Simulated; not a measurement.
**Molecular dynamics of C2H8Si**

Input:

```yaml
crystal:
  periodic: [false, false, false]
  atoms:
    - { symbol: Si, position_ang: [-1.168643, 0.201144, -0.291209] }
    - { symbol: C, position_ang: [0.469699, -1.410756, -0.189202] }
    - { symbol: H, position_ang: [-0.547766, -0.875929, -1.200694] }
    - { symbol: H, position_ang: [-1.728434, -0.435611, 0.961232] }
    - { symbol: C, position_ang: [0.019754, 1.615705, 0.189525] }
    - { symbol: H, position_ang: [0.008747, -2.357458, 0.142693] }
    - { symbol: H, position_ang: [1.137579, -1.580444, -1.056052] }
    - { symbol: H, position_ang: [1.040536, -0.925984, 0.624011] }
    - { symbol: H, position_ang: [0.755404, 1.786749, -0.622671] }
    - { symbol: H, position_ang: [-0.556786, 2.556253, 0.308208] }
    - { symbol: H, position_ang: [0.569908, 1.42623, 1.134261] }
magnetization:
  spin_polarized: true
basis:
  gaussian: { orbitals: def2-SVP }
hamiltonian:
  xc: pbe
  dispersion: d4
md:
  timestep: 0.5
  n_steps: 200
  ensemble: nve
  temperature: 300.0
  initial_velocities: maxwell_boltzmann
  seed: 2813
```

Launched with:

```bash
$ dft run input.yaml --threads 2 --pin off --max-ram 3072MiB --backend cpu --events-out ev --progress --plain --runs-dir out
```

It starts at the highest image of a converged band. Of that band: Neighbouring images differ by up to 1.4 eV, so the band resolves the path poorly. A vibrational analysis at the climbing image gives one clearly imaginary mode, 1116i cm⁻¹: a first-order saddle point.

Output, in part (step lines, the closing report, with atoms numbered from 0):

```
md step     0: t =     0.00 fs  T =   300.0 K  F+E_penalty+E_count = -10068.23419296 eV  E_kin = 0.349002 eV  conserved = -10067.88519096 eV  (31 SCF iters)
md step     1: t =     0.50 fs  T =   291.0 K  F+E_penalty+E_count = -10068.22353697 eV  E_kin = 0.338488 eV  conserved = -10067.88504859 eV  (31 SCF iters)
md step     2: t =     1.00 fs  T =   266.5 K  F+E_penalty+E_count = -10068.19460387 eV  E_kin = 0.310084 eV  conserved = -10067.88452012 eV  (32 SCF iters)
md step     3: t =     1.50 fs  T =   233.9 K  F+E_penalty+E_count = -10068.15585450 eV  E_kin = 0.272104 eV  conserved = -10067.88375005 eV  (32 SCF iters)
md step     4: t =     2.00 fs  T =   203.2 K  F+E_penalty+E_count = -10068.11936369 eV  E_kin = 0.236348 eV  conserved = -10067.88301542 eV  (32 SCF iters)
md step     5: t =     2.50 fs  T =   183.9 K  F+E_penalty+E_count = -10068.09654331 eV  E_kin = 0.213932 eV  conserved = -10067.88261124 eV  (32 SCF iters)
md step     6: t =     3.00 fs  T =   181.3 K  F+E_penalty+E_count = -10068.09366603 eV  E_kin = 0.210970 eV  conserved = -10067.88269553 eV  (31 SCF iters)
md step     7: t =     3.50 fs  T =   194.5 K  F+E_penalty+E_count = -10068.10947981 eV  E_kin = 0.226280 eV  conserved = -10067.88319962 eV  (31 SCF iters)
[... lines left out ...]
Total energy: -10069.38604209 eV, -370.0431117717 hartree
Atom 0 at    -0.882575     0.085658    -0.164694 Å, force    -2.935908    -1.598135    -2.093190 eV/Å
Atom 1 at     0.267162    -1.372730    -0.285357 Å, force    -0.168909    -0.443837     2.604784 eV/Å
Atom 2 at    -1.868104     0.096027    -1.532261 Å, force     1.381067     0.327545     1.063428 eV/Å
Atom 3 at    -2.046569    -0.457821     0.647382 Å, force     0.267316     0.530719     0.614681 eV/Å
Atom 4 at    -0.116345     1.727278     0.132431 Å, force    -2.527517     1.518169    -1.814943 eV/Å
Atom 5 at    -0.225414    -2.275988    -0.716241 Å, force     0.657460     0.461979    -0.942495 eV/Å
Atom 6 at     1.298678    -0.977210    -0.541133 Å, force    -0.580724    -1.222122     0.013564 eV/Å
Atom 7 at     0.154393    -1.763171     0.830936 Å, force     1.106528     0.866723    -1.381588 eV/Å
Atom 8 at     0.740474     1.800295    -0.579036 Å, force     0.676142     0.448096     1.376343 eV/Å
Atom 9 at    -0.841046     2.320466    -0.555200 Å, force     0.431623    -0.607266     0.379791 eV/Å
Atom 10 at    -0.468601     2.286313     1.037630 Å, force     1.692923    -0.281871     0.179625 eV/Å
Dipole moment:     0.223894     0.171690     0.115723 e Å
```

The steps, from the saved trajectory:

```tsv
time (fs)	T (K)	potential energy less start (eV)	conserved less start (meV/atom)
0.0	300	0.000	0.00
3.0	181	0.141	0.23
6.0	258	0.050	0.09
9.0	356	-0.063	0.22
12.0	806	-0.588	0.11
15.0	1400	-1.279	0.04
18.0	1842	-1.793	-0.01
21.0	1958	-1.928	-0.02
24.0	1777	-1.718	0.02
27.0	1440	-1.327	-0.06
30.0	929	-0.731	0.13
33.0	789	-0.568	0.11
36.0	1309	-1.174	0.05
39.0	1837	-1.790	-0.19
42.0	1552	-1.456	0.07
45.0	1306	-1.170	-0.01
48.0	1112	-0.943	0.17
51.0	1284	-1.146	-0.15
54.0	1072	-0.894	0.31
57.0	1663	-1.588	-0.19
60.0	1710	-1.641	-0.01
63.0	1373	-1.248	0.07
66.0	1172	-1.014	0.05
69.0	1033	-0.854	-0.07
72.0	748	-0.519	0.20
75.0	1097	-0.927	0.01
78.0	1566	-1.472	0.03
81.0	1958	-1.929	-0.02
84.0	1937	-1.906	-0.16
87.0	1242	-1.095	0.07
90.0	947	-0.753	0.05
93.0	1059	-0.883	-0.03
96.0	961	-0.769	0.02
99.0	1077	-0.903	0.17
```

The run went to its last step. The conserved energy stayed within 0.32 meV per atom of its start (net change 0.1 meV per atom), so the integration is sound. The kinetic energy rose, since the run started high on the potential surface and went downhill. A run of 0.1 ps of so small a system gives no equilibrium averages. The orbitals stay closed-shell, which can raise the energy where a bond breaks towards radicals; this wasn't checked here.

Between its relaxed ends the band would form C2–H3 and break Si1–C2, Si1–H3. These pairs go: C2–H3 1.53 → 2.88 Å, Si1–C2 2.30 → 1.86 Å, Si1–H3 1.54 → 1.69 Å. In the last frame they stand as before the step (other bonds may differ from the relaxed reactants and products). These pairs come and go: their bonding changes 6 times, last at 65 of 100 fs, so the outcome isn't settled. It ends as one piece, C2H8Si. Pairs count as bonded within 1.25 times the sum of covalent radii (0.12 Å more for H–H).

Last frame:

```xyz
11
Properties=species:S:1:pos:R:3
Si -0.883 0.086 -0.165
C 0.267 -1.373 -0.285
H -1.868 0.096 -1.532
H -2.047 -0.458 0.647
C -0.116 1.727 0.132
H -0.225 -2.276 -0.716
H 1.299 -0.977 -0.541
H 0.154 -1.763 0.831
H 0.741 1.800 -0.579
H -0.841 2.321 -0.555
H -0.469 2.286 1.038
```

The run took 4.9 min on 2 threads of Intel(R) Xeon(R) Platinum 8488C (Sapphire Rapids), with other jobs on the host, peak memory 0.16 GiB.
